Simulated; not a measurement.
# The pair N₂···CH₃Cl: a pair, distance and turn

A grid of calculations on the pair N₂···CH₃Cl, to see where the energy is lowest and how it rises around there.

Method: RHF-MP2, frozen core/def2-SVPD; program: unnamed code.

### Step 1. Where the work starts

7 atoms, charge 0, spin multiplicity 1.

Atoms are counted from 1 here; the program's logs count them from 0.

Bond lengths: N1–N2 1.111 Å, C3–Cl4 1.799 Å, C3–H5 1.103 Å, C3–H6 1.103 Å, C3–H7 1.103 Å. Angles: Cl4–C3–H5 108.3°, Cl4–C3–H6 108.4°, Cl4–C3–H7 108.5°, H5–C3–H6 110.5°, H5–C3–H7 110.7°, H6–C3–H7 110.5°.

As a file:

```mol
CH3ClN2
  3D, bonds by distance, orders not assigned

  7  5  0  0  0  0  0  0  0  0999 V2000
    0.6233    0.2102   -3.1926 N   0  0
   -0.0521   -0.0447   -2.3479 N   0  0
   -0.2624   -0.0232    1.1363 C   0  0
    1.5003   -0.1493    0.8015 Cl  0  0
   -0.8089   -0.2766    0.2126 H   0  0
   -0.4845    1.0127    1.4445 H   0  0
   -0.5157   -0.7289    1.9455 H   0  0
  1  2  8  0
  3  4  8  0
  3  5  8  0
  3  6  8  0
  3  7  8  0
M  END
```

This geometry comes from a loose relaxation at PBE in a small basis, which is not shown.

### Step 2. Relaxing the molecule

input.yaml reads:

```yaml
crystal:
  periodic: [false, false, false]
  atoms:
    - { symbol: "N", position_ang: [0.623263, 0.210159, -3.192556] }
    - { symbol: "N", position_ang: [-0.052059, -0.044652, -2.347933] }
    - { symbol: C, position_ang: [-0.262433, -0.023198, 1.136297] }
    - { symbol: Cl, position_ang: [1.500339, -0.149326, 0.801525] }
    - { symbol: H, position_ang: [-0.808903, -0.276611, 0.212584] }
    - { symbol: H, position_ang: [-0.484545, 1.012657, 1.444475] }
    - { symbol: H, position_ang: [-0.515662, -0.728929, 1.945508] }
basis:
  gaussian: { orbitals: def2-SVPD }
hamiltonian:
  xc: hf
output:
  forces: true
correlation:
  method: mp2
relax:
  f_tol: 0.003
  max_steps: 120
```

The run is started by

```console
> dft run input.yaml --threads 1 --pin off --max-ram 2560MiB --backend cpu --events-out ev --progress --plain --runs-dir out
```

The log of the run:

```text
Warning: RAYON_NUM_THREADS=1 ignored (pool sized by the plan → 1); use --threads N
The last accepted step is kept in <dir> (removed where the run ends without a failure and the disk answers)
Engine: dft, aarch64-unknown-linux-gnu
Functional definition: HF
  exchange = exact_x
  correlation = 0
these checks for a lower state are left out or cut short: cluster_reference
1185 factors; integrals over basis functions are off by at most 2.3e-4 eV
mean field evaluation 1: about -16537.9817 eV, gradient 1.6e1 eV
mean field evaluation 2: about -16538.1697 eV, gradient 1.6e1 eV
mean field evaluation 4: about -16539.0302 eV, gradient 1.3e0 eV
mean field evaluation 8: about -16539.0366 eV, gradient 9.0e-5 eV
mean field -16539.03662566 eV, -607.7983854314 hartree, gradient 1.2e-6 eV, S^2 0.000000; 0 other end points of the search recorded, 0 dependent functions left out
8 core orbitals not correlated: weight in the atoms' cores, before any rotation towards them, 1.000 or more for the frozen orbitals, at most 0.000 for the correlated occupied ones
reference -16539.03662566 eV, -607.7983854314 hartree; 12, 12 occupied and 91, 91 virtual orbitals, 1185 factors
second order -17.12870489 eV of doubles, -0.00000000 eV of singles
the calculation of the forces begins
relax step   1: F+E_penalty+E_count = -16556.16533055 eV  Δ(F+E_penalty+E_count) = +0.000e0 eV  max|allowed force component| = 1.338e0 eV/Å  Δτ_max = 0.0000 Å  (57 SCF iters, accepted)
these checks for a lower state are left out or cut short: starts, cluster_reference, orbital_swaps, neighbouring_geometries, increment
1185 factors; integrals over basis functions are off by at most 2.5e-4 eV
mean field evaluation 16: about -16537.6074 eV, gradient 1.8e1 eV
mean field -16538.74072308 eV, -607.7875112122 hartree, gradient 1.8e-6 eV, S^2 0.000000; 0 other end points of the search recorded, 0 dependent functions left out; unrestricted orbitals would lower it
8 core orbitals not correlated: weight in the atoms' cores, before any rotation towards them, 1.000 or more for the frozen orbitals, at most 0.000 for the correlated occupied ones
reference -16538.74072308 eV, -607.7875112122 hartree; 12, 12 occupied and 91, 91 virtual orbitals, 1185 factors
second order -17.41605334 eV of doubles, -0.00000000 eV of singles
the calculation of the forces begins
relax step   2: F+E_penalty+E_count = -16556.15677643 eV  Δ(F+E_penalty+E_count) = +8.554e-3 eV  max|allowed force component| = 1.955e0 eV/Å  Δτ_max = 0.1625 Å  (52 SCF iters, rejected (line search))
these checks for a lower state are left out or cut short: starts, cluster_reference, orbital_swaps, neighbouring_geometries, increment
1185 factors; integrals over basis functions are off by at most 2.4e-4 eV
mean field evaluation 32: about -16538.8830 eV, gradient 2.6e-6 eV
mean field -16538.88303200 eV, -607.7927409683 hartree, gradient 2.7e-6 eV, S^2 0.000000; 0 other end points of the search recorded, 0 dependent functions left out
8 core orbitals not correlated: weight in the atoms' cores, before any rotation towards them, 1.000 or more for the frozen orbitals, at most 0.000 for the correlated occupied ones
reference -16538.88303200 eV, -607.7927409683 hartree; 12, 12 occupied and 91, 91 virtual orbitals, 1185 factors
second order -17.29545370 eV of doubles, -0.00000000 eV of singles
the calculation of the forces begins
relax step   3: F+E_penalty+E_count = -16556.17848570 eV  Δ(F+E_penalty+E_count) = -1.316e-2 eV  max|allowed force component| = 7.453e-1 eV/Å  Δτ_max = 0.0774 Å  (52 SCF iters, accepted)
[... from here on, the SCF cycles and remarks between the steps are left out ...]
relax step   4: F+E_penalty+E_count = -16556.17361013 eV  Δ(F+E_penalty+E_count) = +4.876e-3 eV  max|allowed force component| = 9.857e-1 eV/Å  Δτ_max = 0.0966 Å  (52 SCF iters, rejected (line search))
relax step   5: F+E_penalty+E_count = -16556.18223184 eV  Δ(F+E_penalty+E_count) = -3.746e-3 eV  max|allowed force component| = 1.378e-1 eV/Å  Δτ_max = 0.0206 Å  (53 SCF iters, accepted)
relax step   6: F+E_penalty+E_count = -16556.18243033 eV  Δ(F+E_penalty+E_count) = -1.985e-4 eV  max|allowed force component| = 5.390e-2 eV/Å  Δτ_max = 0.0216 Å  (52 SCF iters, accepted)
relax step   7: F+E_penalty+E_count = -16556.18280680 eV  Δ(F+E_penalty+E_count) = -3.765e-4 eV  max|allowed force component| = 3.044e-3 eV/Å  Δτ_max = 0.0175 Å  (52 SCF iters, accepted)
relax step   8: F+E_penalty+E_count = -16556.18292689 eV  Δ(F+E_penalty+E_count) = -1.201e-4 eV  max|allowed force component| = 1.211e-2 eV/Å  Δτ_max = 0.0244 Å  (53 SCF iters, accepted)
relax step   9: F+E_penalty+E_count = -16556.18263114 eV  Δ(F+E_penalty+E_count) = +2.957e-4 eV  max|allowed force component| = 1.056e-1 eV/Å  Δτ_max = 0.0719 Å  (53 SCF iters, rejected (line search))
relax step  10: F+E_penalty+E_count = -16556.18307151 eV  Δ(F+E_penalty+E_count) = -1.446e-4 eV  max|allowed force component| = 5.719e-2 eV/Å  Δτ_max = 0.0351 Å  (52 SCF iters, accepted)
relax step  11: F+E_penalty+E_count = -16556.18303665 eV  Δ(F+E_penalty+E_count) = +3.486e-5 eV  max|allowed force component| = 9.155e-2 eV/Å  Δτ_max = 0.0567 Å  (54 SCF iters, rejected (line search))
relax step  12: F+E_penalty+E_count = -16556.18320265 eV  Δ(F+E_penalty+E_count) = -1.311e-4 eV  max|allowed force component| = 1.634e-2 eV/Å  Δτ_max = 0.0277 Å  (53 SCF iters, accepted)
relax step  13: F+E_penalty+E_count = -16556.18324147 eV  Δ(F+E_penalty+E_count) = -3.882e-5 eV  max|allowed force component| = 4.673e-2 eV/Å  Δτ_max = 0.0418 Å  (54 SCF iters, accepted)
relax step  14: F+E_penalty+E_count = -16556.18331855 eV  Δ(F+E_penalty+E_count) = -7.708e-5 eV  max|allowed force component| = 2.247e-2 eV/Å  Δτ_max = 0.0104 Å  (51 SCF iters, accepted)
relax step  15: F+E_penalty+E_count = -16556.18335067 eV  Δ(F+E_penalty+E_count) = -3.212e-5 eV  max|allowed force component| = 3.953e-2 eV/Å  Δτ_max = 0.0131 Å  (52 SCF iters, accepted)
relax step  16: F+E_penalty+E_count = -16556.18339172 eV  Δ(F+E_penalty+E_count) = -4.104e-5 eV  max|allowed force component| = 9.344e-4 eV/Å  Δτ_max = 0.0074 Å  (54 SCF iters, accepted)
relax step  17: F+E_penalty+E_count = -16556.18342982 eV  Δ(F+E_penalty+E_count) = -3.810e-5 eV  max|allowed force component| = 1.004e-2 eV/Å  Δτ_max = 0.0215 Å  (53 SCF iters, accepted)
relax step  18: F+E_penalty+E_count = -16556.18345009 eV  Δ(F+E_penalty+E_count) = -2.026e-5 eV  max|allowed force component| = 1.884e-2 eV/Å  Δτ_max = 0.0237 Å  (53 SCF iters, accepted)
relax step  19: F+E_penalty+E_count = -16556.18346647 eV  Δ(F+E_penalty+E_count) = -1.639e-5 eV  max|allowed force component| = 1.167e-2 eV/Å  Δτ_max = 0.0031 Å  (52 SCF iters, accepted)
relax step  20: F+E_penalty+E_count = -16556.18348583 eV  Δ(F+E_penalty+E_count) = -1.936e-5 eV  max|allowed force component| = 8.775e-3 eV/Å  Δτ_max = 0.0137 Å  (52 SCF iters, accepted)
relax step  21: F+E_penalty+E_count = -16556.18349326 eV  Δ(F+E_penalty+E_count) = -7.425e-6 eV  max|allowed force component| = 4.713e-3 eV/Å  Δτ_max = 0.0139 Å  (51 SCF iters, accepted)
relax step  22: F+E_penalty+E_count = -16556.18349438 eV  Δ(F+E_penalty+E_count) = -1.121e-6 eV  max|allowed force component| = 3.321e-3 eV/Å  Δτ_max = 0.0107 Å  (52 SCF iters, accepted)
these checks for a lower state are left out or cut short: starts, cluster_reference, orbital_swaps, neighbouring_geometries, increment
1185 factors; integrals over basis functions are off by at most 2.5e-4 eV
mean field -16538.94979499 eV, -607.7951944631 hartree, gradient 2.2e-6 eV, S^2 0.000000; 0 other end points of the search recorded, 0 dependent functions left out
8 core orbitals not correlated: weight in the atoms' cores, before any rotation towards them, 1.000 or more for the frozen orbitals, at most 0.000 for the correlated occupied ones
reference -16538.94979499 eV, -607.7951944631 hartree; 12, 12 occupied and 91, 91 virtual orbitals, 1185 factors
second order -17.23369985 eV of doubles, -0.00000000 eV of singles
the calculation of the forces begins
mean field evaluation 256: about -16538.7256 eV, gradient 1.3e0 eV
relax step  23: F+E_penalty+E_count = -16556.18349485 eV  Δ(F+E_penalty+E_count) = -4.690e-7 eV  max|allowed force component| = 1.290e-3 eV/Å  Δτ_max = 0.0022 Å  (52 SCF iters, accepted)
these checks for a lower state are left out or cut short: cluster_reference
1185 factors; integrals over basis functions are off by at most 2.5e-4 eV
mean field -16538.94979499 eV, -607.7951944631 hartree, gradient 2.2e-6 eV, S^2 0.000000; 1 other end points of the search recorded, 0 dependent functions left out
8 core orbitals not correlated: weight in the atoms' cores, before any rotation towards them, 1.000 or more for the frozen orbitals, at most 0.000 for the correlated occupied ones
reference -16538.94979499 eV, -607.7951944631 hartree; 12, 12 occupied and 91, 91 virtual orbitals, 1185 factors
second order -17.23369985 eV of doubles, -0.00000000 eV of singles
the calculation of the forces begins
Total energy: -16556.18349485 eV, -608.4285212514 hartree
Atom 0 at     0.632643    -0.024076    -3.211630 Å, force    -0.000286     0.000017     0.000425 eV/Å
Atom 1 at    -0.045404    -0.016364    -2.315205 Å, force     0.000232    -0.000010    -0.000641 eV/Å
Atom 2 at    -0.265091     0.008362     1.135648 Å, force    -0.000313    -0.000278     0.000273 eV/Å
Atom 3 at     1.487962     0.005387     0.774101 Å, force    -0.000224    -0.000042     0.000202 eV/Å
Atom 4 at    -0.810459     0.003628     0.187643 Å, force     0.000362    -0.000009     0.001106 eV/Å
Atom 5 at    -0.499279     0.910081     1.709886 Å, force     0.000039    -0.000969    -0.000578 eV/Å
Atom 6 at    -0.500371    -0.886918     1.719457 Å, force     0.000190     0.001290    -0.000786 eV/Å
Dipole moment:    -0.396843     0.000562     0.066452 e Å
Checks for a lower state left out: cluster_reference
```

Run time: 3.6 min. Hardware: 1 thread of Arm Neoverse N1, shared host; peak memory 0.28 GiB.

Along the way: (the energy doesn't fall at every step)

```csv
step,energy from step 1 (eV),largest force component (eV/Å)
1,0.0000,1.3378
2,0.0086,1.9555
3,-0.0132,0.7453
4,-0.0083,0.9857
5,-0.0169,0.1378
6,-0.0171,0.0539
7,-0.0175,0.0030
8,-0.0176,0.0121
9,-0.0173,0.1056
10,-0.0177,0.0572
11,-0.0177,0.0916
12,-0.0179,0.0163
13,-0.0179,0.0467
14,-0.0180,0.0225
15,-0.0180,0.0395
16,-0.0181,0.0009
17,-0.0181,0.0100
18,-0.0181,0.0188
19,-0.0181,0.0117
20,-0.0182,0.0088
21,-0.0182,0.0047
22,-0.0182,0.0033
23,-0.0182,0.0013
```

Close pairs (by a distance rule), those that changed most:

```csv
bond,before (Å),after (Å),change (Å)
N1–N2,1.111,1.124,+0.013
C3–H5,1.103,1.094,-0.009
C3–H6,1.103,1.094,-0.009
C3–H7,1.103,1.094,-0.009
C3–Cl4,1.799,1.790,-0.009
```

### Step 3. The part CH₃Cl alone, at the geometry typed

input.yaml reads:

```yaml
crystal:
  periodic: [false, false, false]
  atoms:
    - { symbol: C, position_ang: [-0.265091, 0.008362, 1.135648] }
    - { symbol: Cl, position_ang: [1.487962, 0.005387, 0.774101] }
    - { symbol: H, position_ang: [-0.810459, 0.003628, 0.187643] }
    - { symbol: H, position_ang: [-0.499279, 0.910081, 1.709886] }
    - { symbol: H, position_ang: [-0.500371, -0.886918, 1.719457] }
basis:
  gaussian: { orbitals: def2-SVPD }
hamiltonian:
  xc: hf
output:
  forces: true
correlation:
  method: mp2
```

The run is started by

```console
> dft run input.yaml --threads 1 --pin off --max-ram 2560MiB --backend cpu --events-out ev --progress --plain --runs-dir out
```

The log of the run:

```text
Warning: RAYON_NUM_THREADS=1 ignored (pool sized by the plan → 1); use --threads N
[... 4 set-up lines as earlier in the session ...]
684 factors; integrals over basis functions are off by at most 1.2e-3 eV
mean field evaluation 1: about -13576.4324 eV, gradient 1.3e1 eV
mean field evaluation 2: about -13576.4340 eV, gradient 1.3e1 eV
mean field evaluation 4: about -13576.9927 eV, gradient 8.7e-1 eV
mean field evaluation 8: about -13576.9957 eV, gradient 2.8e-4 eV
mean field -13576.99565187 eV, -498.9453873882 hartree, gradient 1.9e-6 eV, S^2 0.000000; 0 other end points of the search recorded, 0 dependent functions left out
6 core orbitals not correlated: weight in the atoms' cores, before any rotation towards them, 1.000 or more for the frozen orbitals, at most 0.000 for the correlated occupied ones
reference -13576.99565187 eV, -498.9453873882 hartree; 7, 7 occupied and 58, 58 virtual orbitals, 684 factors
second order -8.23310204 eV of doubles, -0.00000000 eV of singles
the calculation of the forces begins
Total energy: -13585.22875392 eV, -499.2479483077 hartree
Atom 0 at    -0.265091     0.008362     1.135648 Å, force     0.054553    -0.000357     0.010353 eV/Å
Atom 1 at     1.487962     0.005387     0.774101 Å, force     0.001195     0.000026     0.009819 eV/Å
Atom 2 at    -0.810459     0.003628     0.187643 Å, force    -0.035651     0.000100     0.000700 eV/Å
Atom 3 at    -0.499279     0.910081     1.709886 Å, force    -0.010140    -0.001605    -0.010355 eV/Å
Atom 4 at    -0.500371    -0.886918     1.719457 Å, force    -0.009957     0.001836    -0.010516 eV/Å
Dipole moment:    -0.402232     0.000682     0.082963 e Å
```

It took 1.7 s on 1 thread of Arm Neoverse N1, shared host; peak memory 0.12 GiB.

### Step 4. The part N2 alone, at the geometry typed

input.yaml reads:

```yaml
crystal:
  periodic: [false, false, false]
  atoms:
    - { symbol: "N", position_ang: [0.632643, -0.024076, -3.21163] }
    - { symbol: "N", position_ang: [-0.045404, -0.016364, -2.315205] }
basis:
  gaussian: { orbitals: def2-SVPD }
hamiltonian:
  xc: hf
output:
  forces: true
correlation:
  method: mp2
```

The run is started by

```console
> dft run input.yaml --threads 1 --pin off --max-ram 2560MiB --backend cpu --events-out ev --progress --plain --runs-dir out
```

The log of the run:

```text
Warning: RAYON_NUM_THREADS=1 ignored (pool sized by the plan → 1); use --threads N
[... 4 set-up lines as earlier in the session ...]
392 factors; integrals over basis functions are off by at most 9.8e-4 eV
mean field evaluation 1: about -2961.6646 eV, gradient 9.7e0 eV
mean field evaluation 2: about -2961.6753 eV, gradient 9.7e0 eV
mean field evaluation 4: about -2961.9543 eV, gradient 4.9e-1 eV
mean field evaluation 8: about -2961.9551 eV, gradient 4.1e-7 eV
mean field -2961.95507937 eV, -108.8498414816 hartree, gradient 2.5e-6 eV, S^2 0.000000; 0 other end points of the search recorded, 0 dependent functions left out
2 core orbitals not correlated: weight in the atoms' cores, before any rotation towards them, 1.000 or more for the frozen orbitals, at most 0.000 for the correlated occupied ones
reference -2961.95507937 eV, -108.8498414816 hartree; 5, 5 occupied and 33, 33 virtual orbitals, 392 factors
second order -8.89838814 eV of doubles, -0.00000000 eV of singles
the calculation of the forces begins
Total energy: -2970.85346751 eV, -109.1768512142 hartree
Atom 0 at     0.632643    -0.024076    -3.211630 Å, force    -0.013470     0.000153     0.017808 eV/Å
Atom 1 at    -0.045404    -0.016364    -2.315205 Å, force     0.013470    -0.000153    -0.017808 eV/Å
Dipole moment:     0.000000    -0.000000    -0.000000 e Å
```

Wall time 0.41 s (1 thread of Arm Neoverse N1, shared host); peak memory 0.072 GiB.

### Step 5. Setting up the map

- distance Cl4···N2: 15 values from 2.897 to 4.297 Å
- turn of N1, N2 about its own atom N2: 15 values from −180 to 156 °, periodic

Nothing else is relaxed (both partners rigid). Energies count from the two partners far apart, frozen as in the relaxed pair, each in its own basis (no counterpoise correction). Points are written as (first, second).

Of the runs on the grid, 3 are shown in the steps below; the others differ only in the two coordinates.

### Step 6. Point (3.139 Å, −36°)

input.yaml reads:

```yaml
crystal:
  periodic: [false, false, false]
  atoms:
    - { symbol: "N", position_ang: [1.167886, -0.018135, -2.364232] }
    - { symbol: "N", position_ang: [0.092411, -0.014409, -2.037547] }
    - { symbol: C, position_ang: [-0.265091, 0.008362, 1.135648] }
    - { symbol: Cl, position_ang: [1.487962, 0.005387, 0.774101] }
    - { symbol: H, position_ang: [-0.810459, 0.003628, 0.187643] }
    - { symbol: H, position_ang: [-0.499279, 0.910081, 1.709886] }
    - { symbol: H, position_ang: [-0.500371, -0.886918, 1.719457] }
basis:
  gaussian: { orbitals: def2-SVPD }
hamiltonian:
  xc: hf
output:
  forces: true
correlation:
  method: mp2
```

The run is started by

```console
> dft run input.yaml --threads 1 --pin off --max-ram 2560MiB --backend cpu --events-out ev --progress --plain --runs-dir out
```

The log of the run:

```text
Warning: RAYON_NUM_THREADS=1 ignored (pool sized by the plan → 1); use --threads N
[... 4 set-up lines as earlier in the session ...]
1076 factors; integrals over basis functions are off by at most 1.2e-3 eV
mean field evaluation 1: about -16537.4129 eV, gradient 1.6e1 eV
mean field evaluation 2: about -16537.8837 eV, gradient 1.7e1 eV
mean field evaluation 4: about -16538.7957 eV, gradient 1.7e0 eV
mean field evaluation 8: about -16538.8077 eV, gradient 1.4e-4 eV
mean field -16538.80765274 eV, -607.7899708317 hartree, gradient 2.4e-6 eV, S^2 0.000000; 0 other end points of the search recorded, 0 dependent functions left out
8 core orbitals not correlated: weight in the atoms' cores, before any rotation towards them, 1.000 or more for the frozen orbitals, at most 0.000 for the correlated occupied ones
reference -16538.80765274 eV, -607.7899708317 hartree; 12, 12 occupied and 91, 91 virtual orbitals, 1076 factors
second order -17.31270409 eV of doubles, -0.00000000 eV of singles
the calculation of the forces begins
Total energy: -16556.12035683 eV, -608.4262009722 hartree
Atom 0 at     1.167886    -0.018135    -2.364232 Å, force     0.026222    -0.001188    -0.155429 eV/Å
Atom 1 at     0.092411    -0.014409    -2.037547 Å, force    -0.081803    -0.001293    -0.185477 eV/Å
Atom 2 at    -0.265091     0.008362     1.135648 Å, force     0.036308     0.000032     0.052264 eV/Å
Atom 3 at     1.487962     0.005387     0.774101 Å, force     0.051592     0.001947     0.274378 eV/Å
Atom 4 at    -0.810459     0.003628     0.187643 Å, force    -0.032193     0.000253     0.029012 eV/Å
Atom 5 at    -0.499279     0.910081     1.709886 Å, force    -0.000126     0.001407    -0.007314 eV/Å
Atom 6 at    -0.500371    -0.886918     1.719457 Å, force    -0.000000    -0.001159    -0.007433 eV/Å
Dipole moment:    -0.383608     0.000591     0.072563 e Å
```

It took 7.9 s on 1 thread of Arm Neoverse N1, shared host; peak memory 0.25 GiB.

Energy on the map's scale: −3.7 kJ/mol.

### Step 7. The run at (4.159 Å, 132°)

input.yaml, as its differences from that of step 6:

```diff
@@ -3,4 +3,4 @@
   atoms:
-    - { symbol: "N", position_ang: [1.167886, -0.018135, -2.364232] }
-    - { symbol: "N", position_ang: [0.092411, -0.014409, -2.037547] }
+    - { symbol: "N", position_ang: [-1.480966, -0.021067, -2.855212] }
+    - { symbol: "N", position_ang: [-0.361066, -0.020841, -2.951176] }
     - { symbol: C, position_ang: [-0.265091, 0.008362, 1.135648] }
```

The run is started by

```console
> dft run input.yaml --threads 1 --pin off --max-ram 2560MiB --backend cpu --events-out ev --progress --plain --runs-dir out
```

The log of the run:

```text
Warning: RAYON_NUM_THREADS=1 ignored (pool sized by the plan → 1); use --threads N
[... 4 set-up lines as earlier in the session ...]
1076 factors; integrals over basis functions are off by at most 1.2e-3 eV
mean field evaluation 1: about -16537.5925 eV, gradient 1.6e1 eV
mean field evaluation 2: about -16538.0477 eV, gradient 1.7e1 eV
mean field evaluation 4: about -16538.9453 eV, gradient 1.3e0 eV
mean field evaluation 8: about -16538.9552 eV, gradient 9.8e-5 eV
mean field -16538.95518386 eV, -607.7953925004 hartree, gradient 3.2e-6 eV, S^2 0.000000; 0 other end points of the search recorded, 0 dependent functions left out
8 core orbitals not correlated: weight in the atoms' cores, before any rotation towards them, 1.000 or more for the frozen orbitals, at most 0.000 for the correlated occupied ones
reference -16538.95518386 eV, -607.7953925004 hartree; 12, 12 occupied and 91, 91 virtual orbitals, 1076 factors
second order -17.18140096 eV of doubles, -0.00000000 eV of singles
the calculation of the forces begins
Total energy: -16556.13658482 eV, -608.4267973397 hartree
Atom 0 at    -1.480966    -0.021067    -2.855212 Å, force    -0.055970     0.000265     0.038980 eV/Å
Atom 1 at    -0.361066    -0.020841    -2.951176 Å, force     0.073882     0.000039    -0.000921 eV/Å
Atom 2 at    -0.265091     0.008362     1.135648 Å, force     0.054557    -0.000344     0.004130 eV/Å
Atom 3 at     1.487962     0.005387     0.774101 Å, force    -0.015020    -0.000132    -0.010903 eV/Å
Atom 4 at    -0.810459     0.003628     0.187643 Å, force    -0.032883    -0.000050    -0.009276 eV/Å
Atom 5 at    -0.499279     0.910081     1.709886 Å, force    -0.012391    -0.001465    -0.010928 eV/Å
Atom 6 at    -0.500371    -0.886918     1.719457 Å, force    -0.012175     0.001687    -0.011082 eV/Å
Dipole moment:    -0.388365     0.000610     0.073829 e Å
```

It took 7.8 s on 1 thread of Arm Neoverse N1, shared host; peak memory 0.24 GiB.

Energy on the map's scale: −5 kJ/mol.

(Continued in part 2 of 2.)
